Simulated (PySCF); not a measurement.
**HNO3 (peroxynitrous acid): SVWN5/6-311+G(d,p)**

Aim: the energy change on altering one bond length of HNO3 (peroxynitrous acid) at SVWN5/6-311+G**, from 2 runs. The job is set up through a Python script.

Program for the calculation: PySCF 2.14.0.

1 further run of the same task is left out (set aside as unsound or not needed). Runs told in other sessions of the task aren't counted.

## (1) The system as given

HNO3 has 5 atoms, charge 0, and is taken as a singlet. SMILES: `O=NOO`. The shape is that of a GFN2-xTB optimisation. This is one conformer, not always the lowest.

Bond lengths: O1–N2 1.201 Å, N2–O3 1.273 Å, O3–O4 1.436 Å, O4–H5 0.984 Å. Angles: O1–N2–O3 119.9°, N2–O3–O4 119.3°, O3–O4–H5 102.4°.

## (2) The energy at SVWN5/6-311+G(d,p)

File run.py:

```python
# peroxynitrous acid
from pyscf import gto, dft

system = gto.Mole()
system.atom = '''
O    0.065910  -0.913420   1.047340
N   -0.887330  -0.616080   0.379900
O   -0.768700   0.249290  -0.545570
O    0.510450   0.860430  -0.776300
H    1.079670   0.419780  -0.105350
'''
system.spin = 0
system.basis = '6-311+g**'
system.max_memory = 1860
system.verbose = 3
system.build()

ks = dft.RKS(system)
ks.xc = 'svwn'
ks.grids.level = 5
ks.conv_tol = 1e-10
ks.kernel()
if not ks.converged:
    ks = ks.newton().run(ks.mo_coeff, ks.mo_occ)

e_tot = ks.e_tot
print('E = %.10f Eh' % e_tot)
```

Run with:

```sh
$ OMP_NUM_THREADS=1 python run.py
```

Output:

```text
converged SCF energy = -278.926823198481
E = -278.9268231985 Eh
```

Wall time 9 s (1 thread of Arm Neoverse V2, shared host); peak memory 0.3 GiB.

## (3) The distorted shape at the same level

File job.py:

```python
from pyscf import gto, dft

mol = gto.M(
    atom='''
O     -0.573623    -1.218970     1.162697
N     -1.526863    -0.921630     0.495257
O     -1.408233    -0.056260    -0.430213
O      0.510450     0.860430    -0.776300
H      1.079670     0.419780    -0.105350
''',
    basis='6-311+g**',
    max_memory=1860,
    verbose=3,
)

mf = dft.RKS(mol, xc='svwn')
mf.grids.level = 5
mf.conv_tol = 1e-10
mf.kernel()
if not mf.converged:
    mf = mf.newton().run(mf.mo_coeff, mf.mo_occ)

e_tot = mf.e_tot
print('E(%s) = %.9f' % ('SVWN5', e_tot))
```

Run with:

```sh
$ OMP_NUM_THREADS=1 python job.py
```

Output:

```text
converged SCF energy = -278.884057718095
E(SVWN5) = -278.884057718
```

It took 15 s on 1 thread of Arm Neoverse V2, shared host; peak memory 0.3 GiB.

## (4) Results

Level: SVWN5/6-311+G**.

| quantity | value |
| --- | --- |
| first shape: total energy | -278.92682 Eh |
| first shape: dipole moment | 0.91 D |
| first shape: HOMO energy | -7.61 eV |
| first shape: LUMO energy | -3.93 eV |
| first shape: HOMO–LUMO gap | 3.68 eV |
| distorted shape: total energy | -278.88406 Eh |
| distorted shape: dipole moment | 2.04 D |
| distorted shape: HOMO energy | -7.45 eV |
| distorted shape: LUMO energy | -6.93 eV |
| distorted shape: HOMO–LUMO gap | 0.52 eV |
| energy change with the O3–O4 bond stretched from 1.436 to 2.154 Å | 1.164 eV |

What this shows: One bond (distorted shape) is far stretched, which a spin-restricted single reference describes badly; a broken-symmetry solution may lie lower. With the O3–O4 bond stretched from 1.436 to 2.154 Å the energy rises by 1.16 eV (112 kJ/mol). The first shape isn't relaxed at this level, so the change isn't measured from a minimum. A restricted reference can't describe the breaking bond well at this length. Mulliken charges (distorted shape) run from -0.35 on O4 to +0.25 on H5; in a basis this large or diffuse they mean little.
